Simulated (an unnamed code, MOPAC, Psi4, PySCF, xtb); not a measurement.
Pair of molecules: HCl (SMILES Cl) (first 2 atoms) with H2S (SMILES S); geometry from B3LYP-D3(BJ)/def2-TZVP, rigid monomers moved along the line of their centres of mass till H2···S3 is 2.15 Å.
(charge 0, multiplicity 1):
```xyz
5

Cl     0.55359     0.18616    -0.62661
H      0.47257     0.34889     0.66054
S      0.29868     0.41716     2.80134
H     -0.83249    -0.30714     2.77851
H      1.06870    -0.67426     2.94468
```

```csv
level,interaction energy (kcal/mol),"minus MP2/CBS(aug-cc-pV(T+d)Z, aug-cc-pV(Q+d)Z) + ΔCCSD(T)/aug-cc-pV(T+d)Z",cost
GFN-FF,-3.49,-1.05,-
AM1,-3.59,-1.15,-
GFN1-xTB,-6.59,-4.15,-
HF/STO-3G (no counterpoise),-6.13,-3.69,-
HF/3-21G (no counterpoise),-0.98,1.46,-
PBE/def2-TZVPPD,-3.78,-1.34,×1
PBE-D4/def2-TZVPPD,-4.66,-2.22,×1
r2SCAN/def2-TZVPPD,-3.64,-1.20,×1
B3LYP/6-311+G** (no counterpoise),-2.42,0.02,-
B3LYP-D3(BJ)/def2-TZVPPD,-3.56,-1.13,×2
B3LYP-D4/def2-TZVPPD,-3.30,-0.86,×2
PBE0/def2-TZVPPD,-3.24,-0.80,×1
PBE0-D3(BJ)/def2-TZVPPD,-4.12,-1.69,×1
MP2/aug-cc-pV(Q+d)Z,-3.07,-0.63,×3
SCS-MP2/aug-cc-pV(D+d)Z,-0.75,1.69,-
SCS-MP2/aug-cc-pV(T+d)Z,-1.47,0.97,-
CCSD/aug-cc-pV(D+d)Z,-0.45,1.99,-
CCSD/aug-cc-pV(T+d)Z,-1.19,1.24,-
"MP2/CBS(aug-cc-pV(T+d)Z, aug-cc-pV(Q+d)Z) + ΔCCSD(T)/aug-cc-pV(T+d)Z",-2.44,0.00,×30
SAPT0/jun-cc-pV(D+d)Z,-1.39,1.05,-
```

 The comparison column counts from a level with limits of its own.

The rows run from -6.59 (GFN1-xTB) to -0.45 kcal/mol (CCSD/aug-cc-pV(D+d)Z). The dispersion term adds -0.88 in PBE-D4, -0.89 in PBE0-D3(BJ). The 3 functionals in def2-TZVPPD without D3 or D4 span 0.54, from PBE to PBE0.

Interaction energies are E(AB) − E(A) − E(B) at the monomers' geometry in the complex; basis-set methods are counterpoise corrected. Rows marked so take none.

Cores are frozen in the correlated methods. CBS(a, b) extrapolates the correlation energy as X⁻³ and adds the Hartree–Fock energy of set b. Rows in 3-21G, 6-311+G**, STO-3G carry no dispersion term and start afresh at each structure. The state that AM1 reach isn't checked.

Programs: the unnamed code with Gaussian orbitals; MOPAC for AM1 (differences of heats of formation); Psi4 for SAPT; PySCF for 3-21G rows, 6-311+G** rows, STO-3G rows, the dispersion terms; xtb for the GFN methods.

Costs are rough ratios of core time to PBE/def2-TZVPPD (about 4 s over the structures, on one shared machine); a dash marks a level with no comparable run of its own.
